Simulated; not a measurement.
# fcc Rh: surface energy of the (211) face by level of theory

No measured value is used here.

Task: Put these levels in order of the surface energy of the (211) face that they give for fcc Rh, smallest first: PBE, PBEsol, r²SCAN.

Result: PBE (2.37 J/m²), r²SCAN (2.61 J/m²), PBEsol (2.82 J/m²)

Computed faces are unreconstructed. Each level is taken at its own relaxed cell. The program's density-functional and Hartree–Fock values are scalar-relativistic unless marked +SOC, with PAW data made under PBE.
